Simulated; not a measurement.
Gas-phase electronic energies from the program, PBE0-D4/def2-TZVP geometries. CBS: MP2 limit from def2 TZ/QZ plus the TZ coupled-cluster correction, frozen cores. This one scheme is used for every species. Functionals use def2-TZVPP. Each species was taken in one conformer, which may not be the lowest.

Consider the substitution at a C–C bond: `C#CCC(=O)O` + `CCO` → `C#CCOCC` + `O=CO`.

| level | ΔE (kcal/mol) | difference from CCSD(T)/CBS |
| --- | --- | --- |
| PBE0-D4 | 13.0 | 0.0 |
| BHLYP-D4 | 12.3 | -0.7 |
| CAM-B3LYP-D4 | 12.0 | -1.0 |
| PBE0 | 13.2 | 0.2 |
| BHLYP | 12.5 | -0.5 |
| CAM-B3LYP | 12.2 | -0.8 |
| HF/def2-TZVPP | 12.2 | -0.8 |
| CCSD(T)/def2-TZVPP | 12.3 | -0.7 |
| SCS-MP2/def2-QZVPP | 12.7 | -0.3 |
| MP2/CBS(def2) | 13.8 | 0.8 |
| CCSD(T)/CBS | 13.0 | 0 |

Question: What do rigid-rotor, harmonic-oscillator terms from PBE0-D4/def2-TZVP frequencies (298.15 K, 1 bar) make of the CCSD(T)/CBS value? (An estimate is asked.)

Answer: The calculation gave: ΔZPE = +0.1 kcal/mol, ΔH = +13.1 kcal/mol, ΔS = -4 J/(mol·K), ΔG = +13.4 kcal/mol. Modes under 50 cm⁻¹ make the entropy rough.

Largest T1 diagnostic among the species: 0.016.

From BLYP to BHLYP (50 % exact exchange), in def2-TZVPP and without D4, ΔE moves by +1.5 kcal/mol. Leaving LDA and LC-ωPBE aside and taking each functional with its dispersion term where it has one, the values, not all of them listed here, spread over 2.8 kcal/mol, from BLYP-D4 to PBE-QIDH.

CCSD(T)/CBS has its own doubt, a few kJ/mol and more with outer-core shells, so smaller differences from it don't rank the levels.

Wall times of runs on species here (5 to 14 atoms): LC-wPBE/def2-TZVPP single point, 1.6 s on 2 threads; BHLYP-D4/def2-TZVPP single point (4 runs), 1.6 to 3 s each on 2 to 4 threads; MP2/def2-QZVPP single point (3 runs), 15 to 29 s each on 2 to 4 threads; CCSD(T)/def2-QZVPP single point, 8 min on 2 threads. The processor was AMD EPYC (where recorded). Some hosts were shared, so the times are rough. The program was a development build.
